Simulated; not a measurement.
# C5H6: vertical spin-state energies in Python

Program: an electronic-structure code, driven from Python. Level of theory: B3LYP/6-31G*. These are calculated values, not measurements.

### Step 1. The structure

Bond lengths: C1–C2 1.311 Å, C2–C3 1.384 Å, C2–C4 1.377 Å, C3–C4 1.320 Å, C4–C5 1.442 Å, C1–H6 1.084 Å, C1–H7 1.084 Å, C3–H8 1.054 Å, C5–H9 1.094 Å, C5–H10 1.094 Å, C5–H11 1.094 Å. Angles (14 of 18 angles, heavy atoms first): C1–C2–C3 151.2°, C1–C2–C4 151.7°, C3–C2–C4 57.1°, C2–C3–C4 61.2°, C2–C4–C3 61.7°, C2–C4–C5 147.3°, C3–C4–C5 151.0°, C2–C1–H6 120.9°, C2–C1–H7 120.9°, C2–C3–H8 153.3°, C4–C3–H8 145.6°, C4–C5–H9 110.9°, C4–C5–H10 111.0°, C4–C5–H11 110.9°.

c5h6.xyz, read by the script:

```xyz
11

C     0.86570    1.68570   -0.87330
C     0.03890    0.90750   -0.21890
C    -1.12310    0.70960    0.50730
C    -0.33750   -0.32410    0.26850
C    -0.02810   -1.72690    0.38960
H     1.77010    1.28790   -1.31930
H     0.66460    2.74510   -0.98390
H    -2.01650    1.03590    0.96220
H     0.92570   -1.87270    0.90550
H    -0.80230   -2.25100    0.95810
H     0.04260   -2.19700   -0.59590
```

### Step 2. Script

run_spin.py

```python
import dft as az

BASIS = "6-31G*"
FUNCTIONAL = "b3lyp"

geometry = az.Crystal.molecule_from_extxyz("c5h6.xyz")

setup = (
    geometry.calculation()
    .basis(gaussian=BASIS)
    .functional(FUNCTIONAL)
)
found = {}
for unpaired in [0, 2, 4]:
    rep = setup.spin("collinear", total=unpaired).run().report
    s = unpaired / 2
    found[unpaired] = rep["free_energy_ev"]
    print(f"2S+1 = {unpaired + 1}: E = {found[unpaired]:.5f} eV, <S^2> = {abs(rep['mean_field']['state']['spin_squared']):.3f} (pure state {s * (s + 1):.2f})")
lowest = min(found, key=found.get)
for unpaired, e in found.items():
    print(f"multiplicity {unpaired + 1}: {(e - found[lowest]):.3f} eV above the lowest")
```

### Step 3. The calls as engine input

The engine receives this input (first run):

```yaml
crystal:
  periodic: [false, false, false]
  atoms:
    - { symbol: C, position_ang: [0.8657, 1.6857, -0.8733] }
    - { symbol: C, position_ang: [0.0389, 0.9075, -0.2189] }
    - { symbol: C, position_ang: [-1.1231, 0.7096, 0.5073] }
    - { symbol: C, position_ang: [-0.3375, -0.3241, 0.2685] }
    - { symbol: C, position_ang: [-0.0281, -1.7269, 0.3896] }
    - { symbol: H, position_ang: [1.7701, 1.2879, -1.3193] }
    - { symbol: H, position_ang: [0.6646, 2.7451, -0.9839] }
    - { symbol: H, position_ang: [-2.0165, 1.0359, 0.9622] }
    - { symbol: H, position_ang: [0.9257, -1.8727, 0.9055] }
    - { symbol: H, position_ang: [-0.8023, -2.251, 0.9581] }
    - { symbol: H, position_ang: [0.0426, -2.197, -0.5959] }
basis:
  gaussian:
    orbitals: "6-31G*"
hamiltonian:
  xc: b3lyp
magnetization:
  spin_polarized: true
  initial_magnetization: 0.0
```

### Step 4. Launch

On the command line:

```console
> python run_spin.py
```

**Question.** How long does this script take on 1 thread of Intel Xeon Platinum 8375C at 2.90GHz (Ice Lake), shared host, and how much memory does it need?

About 15 s, with a peak of 0.28 GiB.
